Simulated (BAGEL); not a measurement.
# CH2ClFO2 (SMILES OC(O)(F)Cl): HF/3-21G (density fitting with qzvpp-jkfit)

What is the vertical ionisation energy of CH2ClFO2 at HF/3-21G (density fitting with qzvpp-jkfit)? 

Program for the calculation: BAGEL 1.2.2.

1 further run of the same task is left out (set aside as unsound or not needed).

### 1 Starting point

CH2ClFO2 has 7 atoms, charge 0, and is taken as a singlet. SMILES: `OC(O)(F)Cl`. The shape is that of a PBE0-D4/def2-TZVP optimisation. This is one conformer, not always the lowest.

Bond lengths: O1–C2 1.362 Å, C2–O3 1.361 Å, C2–F4 1.344 Å, C2–Cl5 1.788 Å, O1–H6 0.963 Å, O3–H7 0.966 Å. Angles: O1–C2–O3 114.2°, O1–C2–F4 105.3°, O1–C2–Cl5 112.0°, O3–C2–F4 110.8°, O3–C2–Cl5 106.1°, F4–C2–Cl5 108.3°, C2–O1–H6 108.2°, C2–O3–H7 107.0°.

### 2 The energy at HF/3-21G (density fitting with qzvpp-jkfit)

The input, job.json:

```json
{ "bagel": [

{
  "title": "molecule",
  "basis": "3-21g",
  "df_basis": "qzvpp-jkfit",
  "angstrom": true,
  "geometry": [
    { "atom": "O", "xyz": [      -1.014300,       0.070500,       0.637700 ] },
    { "atom": "C", "xyz": [      -0.053000,      -0.102500,      -0.311200 ] },
    { "atom": "O", "xyz": [       1.217700,      -0.108700,       0.177100 ] },
    { "atom": "F", "xyz": [      -0.343500,      -1.273800,      -0.902000 ] },
    { "atom": "Cl", "xyz": [      -0.100800,       1.181500,      -1.554500 ] },
    { "atom": "H", "xyz": [      -0.894100,       0.941300,       1.031900 ] },
    { "atom": "H", "xyz": [       1.249300,      -0.776200,       0.875200 ] }
  ]
},

{
  "title": "hf"
},

{
  "title": "print",
  "file": "orbitals.molden",
  "orbitals": true
}

]}
```

On the command line:

```bash
$ BAGEL_NUM_THREADS=1 BAGEL job.json > job.out
```

Output:

```text
* using 1 threads per process

  ===============================================================
  ===============================================================

  *** Geometry ***

  { "atom" : "O", "xyz" : [     -1.916749,      0.133226,      1.205078 ] },
  { "atom" : "C", "xyz" : [     -0.100155,     -0.193697,     -0.588083 ] },
  { "atom" : "O", "xyz" : [      2.301120,     -0.205413,      0.334670 ] },
  { "atom" : "F", "xyz" : [     -0.649121,     -2.407133,     -1.704533 ] },
  { "atom" : "Cl", "xyz" : [     -0.190484,      2.232711,     -2.937579 ] },
  { "atom" : "H", "xyz" : [     -1.689604,      1.778799,      1.950008 ] },
  { "atom" : "H", "xyz" : [      2.360835,     -1.466805,      1.653888 ] },

  Number of auxiliary basis functions:      470

  Since a DF basis is specified, we compute 2- and 3-index integrals:
    o Being stored without compression. Storage requirement is 0.011 GB

  Number of basis functions:       53
  Number of electrons      :       50

    * METHOD: MOLECULE                             0.14

  *** RHF ***

  === Nuclear Repulsion ===
   251.2787348496

      * DIIS with orbital gradients will be used.

  === RHF iteration (3-21g) ===
      0       -743.66578453          0.03202234           0.05
      1       -743.83055989          0.01817249           0.04
      2       -743.88871894          0.00135356           0.04
      3       -743.88967165          0.00031938           0.04
      4       -743.88971877          0.00012365           0.04
      5       -743.88972478          0.00002535           0.04
      6       -743.88972509          0.00000656           0.04
      7       -743.88972511          0.00000197           0.04
      8       -743.88972512          0.00000087           0.04
      9       -743.88972512          0.00000031           0.04
     10       -743.88972512          0.00000011           0.04
     11       -743.88972512          0.00000004           0.04
     12       -743.88972512          0.00000001           0.04
     13       -743.88972512          0.00000000           0.04
    * SCF iteration converged.

    * Permanent dipole moment:
           (   -0.190756,    -0.177561,    -1.220926) a.u.

    * METHOD: HF                                   0.70

    * METHOD: PRINT                                0.01

  ===============================================================
```

Run time: 1.1 s. Hardware: 1 thread of Arm Neoverse V2, shared host; peak memory 0.083 GiB.

### 3 The doublet cation at the same level

The input, hf.json:

```json
{ "bagel": [

{
  "title": "molecule",
  "basis": "3-21g",
  "df_basis": "qzvpp-jkfit",
  "angstrom": true,
  "geometry": [
    { "atom": "O", "xyz": [      -1.014300,       0.070500,       0.637700 ] },
    { "atom": "C", "xyz": [      -0.053000,      -0.102500,      -0.311200 ] },
    { "atom": "O", "xyz": [       1.217700,      -0.108700,       0.177100 ] },
    { "atom": "F", "xyz": [      -0.343500,      -1.273800,      -0.902000 ] },
    { "atom": "Cl", "xyz": [      -0.100800,       1.181500,      -1.554500 ] },
    { "atom": "H", "xyz": [      -0.894100,       0.941300,       1.031900 ] },
    { "atom": "H", "xyz": [       1.249300,      -0.776200,       0.875200 ] }
  ]
},

{ "title": "uhf", "charge": 1, "nopen": 1 },

{ "title": "print", "file": "orbitals.molden", "orbitals": true }

]}
```

On the command line:

```bash
$ BAGEL_NUM_THREADS=1 BAGEL hf.json > hf.out
```

Output:

```text
* using 1 threads per process

  ===============================================================
  ===============================================================

  *** Geometry ***

  { "atom" : "O", "xyz" : [     -1.916749,      0.133226,      1.205078 ] },
  { "atom" : "C", "xyz" : [     -0.100155,     -0.193697,     -0.588083 ] },
  { "atom" : "O", "xyz" : [      2.301120,     -0.205413,      0.334670 ] },
  { "atom" : "F", "xyz" : [     -0.649121,     -2.407133,     -1.704533 ] },
  { "atom" : "Cl", "xyz" : [     -0.190484,      2.232711,     -2.937579 ] },
  { "atom" : "H", "xyz" : [     -1.689604,      1.778799,      1.950008 ] },
  { "atom" : "H", "xyz" : [      2.360835,     -1.466805,      1.653888 ] },

  Number of auxiliary basis functions:      470

  Since a DF basis is specified, we compute 2- and 3-index integrals:
    o Being stored without compression. Storage requirement is 0.011 GB

  Number of basis functions:       53
  Number of electrons      :       50

    * METHOD: MOLECULE                             0.14

  *** Open-shell HF ***

  === Nuclear Repulsion ===
   251.2787348496

      * DIIS with orbital gradients will be used.

  === UHF iteration (3-21g) ===
      0       -743.22124338          0.06142631           0.07
      1       -743.38879227          0.03739013           0.07
      2       -743.43629760          0.02319352           0.07
      3       -743.46078290          0.00242577           0.07
      4       -743.46415973          0.00194104           0.07
      5       -743.46628133          0.00112563           0.07
      6       -743.46779070          0.00077146           0.07
      7       -743.46838401          0.00053739           0.07
      8       -743.46874762          0.00041709           0.08
      9       -743.46906596          0.00025923           0.07
     10       -743.46918944          0.00018884           0.07
     11       -743.46921320          0.00017538           0.07
     12       -743.46924810          0.00016445           0.07
     13       -743.46927829          0.00016246           0.07
     14       -743.46932227          0.00016002           0.07
     15       -743.46943599          0.00015434           0.07
     16       -743.46982800          0.00014412           0.07
     17       -743.46990185          0.00013337           0.07
     18       -743.47007883          0.00011206           0.07
     19       -743.47036556          0.00027995           0.07
     20       -743.47038040          0.00019178           0.07
     21       -743.47041009          0.00009605           0.07
     22       -743.47042304          0.00002524           0.07
     23       -743.47042997          0.00001582           0.07
     24       -743.47043066          0.00001285           0.07
     25       -743.47043118          0.00000895           0.07
     26       -743.47043182          0.00000670           0.07
     27       -743.47043247          0.00000464           0.07
     28       -743.47043291          0.00000254           0.07
     29       -743.47043300          0.00000199           0.07
     30       -743.47043306          0.00000127           0.07
     31       -743.47043308          0.00000083           0.07
     32       -743.47043309          0.00000056           0.07
     33       -743.47043309          0.00000044           0.07
     34       -743.47043309          0.00000037           0.07
     35       -743.47043309          0.00000034           0.07
     36       -743.47043309          0.00000029           0.07
     37       -743.47043309          0.00000026           0.09
     38       -743.47043310          0.00000025           0.07
     39       -743.47043310          0.00000023           0.07
     40       -743.47043310          0.00000017           0.07
     41       -743.47043310          0.00000014           0.07
     42       -743.47043310          0.00000009           0.07
     43       -743.47043310          0.00000007           0.07
     44       -743.47043310          0.00000006           0.07
     45       -743.47043310          0.00000005           0.07
     46       -743.47043310          0.00000003           0.07
     47       -743.47043310          0.00000003           0.07
     48       -743.47043310          0.00000002           0.07
     49       -743.47043310          0.00000002           0.07
     50       -743.47043310          0.00000002           0.07
     51       -743.47043310          0.00000001           0.07
     52       -743.47043310          0.00000001           0.07
    * SCF iteration converged.

    * S^2 (UHF) is 0.7532

    * Permanent dipole moment:
           (   -0.148453,    -1.424456,    -0.163945) a.u.

    * METHOD: UHF                                  3.92

    * METHOD: PRINT                                0.01

  ===============================================================
```

It took 4.5 s on 1 thread of Arm Neoverse V2, shared host; peak memory 0.083 GiB.

### 4 Results

Level: HF/3-21G (density fitting with qzvpp-jkfit).

| quantity | value |
| --- | --- |
| singlet CH2ClFO2: total energy | -743.88973 Eh |
| singlet CH2ClFO2: dipole moment | 3.17 D |
| singlet CH2ClFO2: HOMO energy | -12.88 eV |
| singlet CH2ClFO2: LUMO energy | 5.00 eV |
| singlet CH2ClFO2: HOMO–LUMO gap | 17.87 eV |
| doublet cation: total energy | -743.47043 Eh |
| doublet cation: ⟨S²⟩ | 0.753 |
| vertical ionisation energy (to the doublet cation) | 11.410 eV |

**Reading.** Removing an electron at fixed nuclei costs 11.41 eV (263 kcal/mol). The negative HOMO energy of the first species, 12.88 eV, lies 1.47 eV above that difference.
